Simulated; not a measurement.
Input file for the program: U-PBE/cc-pV(T+d)Z on CCl, 2S+1 = 2, a point of a bond scan (R = 1.822 Å). Files ending in .json are basis or fitting sets from the Basis Set Exchange.

Input:
```yaml
crystal:
  periodic: [false, false, false]
  atoms:
    - {symbol: C, position_ang: [-0.00000000, -0.00000000, -1.22423840]}
    - {symbol: Cl, position_ang: [0.00000000, 0.00000000, 0.59771639]}
basis:
  gaussian:
    orbitals: cc-pV_T+d_Z.json
hamiltonian:
  xc: {name: PBE}
magnetization: {spin_polarized: true, initial_magnetization: 1}
```

Program output:

```
Functional definition: PBE
[...]
integrals: 0.01 GiB planned
481 factors; their error is unknown
mean field: 0.15 GiB planned
mean field evaluation 1: about -13547.4619 eV, gradient 1.8e1 eV
mean field evaluation 2: about -13540.5652 eV, gradient 3.6e1 eV
mean field evaluation 4: about -13549.2588 eV, gradient 1.2e0 eV
mean field evaluation 8: about -13549.2588 eV, gradient 1.7e-2 eV
mean field evaluation 16: about -13549.1011 eV, gradient 4.8e0 eV
mean field -13549.25885132 eV, -497.9260787686 hartree, gradient 5.2e-5 eV, S^2 0.754271; 1 other end points of the search recorded, 0 dependent functions left out
reference -13549.25887715 eV, -497.9260797178 hartree; 12, 11 occupied and 57, 58 virtual orbitals, 481 factors
Total energy: -13549.25887715 eV, -497.9260797178 hartree
```

The run converged.

Cost: around 1.5 core-seconds (rough).
